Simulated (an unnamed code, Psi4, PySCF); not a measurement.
System: cyclobutene, C$_{4}$H$_{6}$, charge 0, multiplicity 1. SMILES: C1=CCC1
Structure (B3LYP-D3(BJ)/def2-TZVP (unnamed code) minimum search):
```xyz
10

C     -0.0017    -0.6657     0.8139
C     -0.0072     0.6693     0.8108
C      0.0071    -0.7863    -0.6967
C      0.0006     0.7832    -0.7003
H     -0.0030    -1.4081     1.6015
H     -0.0146     1.4154     1.5951
H     -0.8760    -1.2487    -1.1428
H      0.8987    -1.2414    -1.1331
H      0.8885     1.2436    -1.1388
H     -0.8862     1.2362    -1.1485
```
Charge 0, spin multiplicity 1.

Property: vertical triplet-singlet gap, E(triplet) - E(singlet), in eV. Conventions: non-relativistic; 6-311+G** with 5d; each state is the SCF solution reached for its charge and spin; dispersion terms only where a functional's name holds one; open shells spin-unrestricted; spin-orbit terms left out; frozen cores in correlated levels; six Cartesian d functions in 6-31G* and its kin unless marked 5d. First-principles rows: single points at B3LYP-D3(BJ) geometries (unnamed code). Levels can end on unlike triplets.

```csv
level,program,"vertical triplet-singlet gap, E(triplet) - E(singlet) (eV)"
HF/6-31G*,unnamed code,3.40
HF/6-311+G**,unnamed code,3.38
PBE/6-31G*,unnamed code,4.47
PBE/6-311+G**,unnamed code,4.39
B3LYP/STO-3G,unnamed code,4.86
B3LYP/3-21G,unnamed code,4.53
B3LYP/6-31G*,unnamed code,4.41
B3LYP/6-311+G**,unnamed code,4.35
M06-2X/6-31G* (5d),PySCF,4.57
wB97X-D/6-31G*,Psi4,4.43
MP2/6-31G*,unnamed code,4.72
MP2/6-311+G**,unnamed code,4.70
B3LYP/def2-TZVPD,unnamed code,4.34
PBE0/def2-TZVPD,unnamed code,4.21
wB97X-V/def2-TZVPD,unnamed code,4.45
```

No value to compare with is used here. The 12 habitual levels span 3.38 (HF/6-311+G**) to 4.86 eV (B3LYP/STO-3G); B3LYP/def2-TZVPD gives 4.34.

The levels are drawn from those run, B3LYP/6-31G* more often than the rest, none by its result; runs whose electronic state is in doubt are left out.
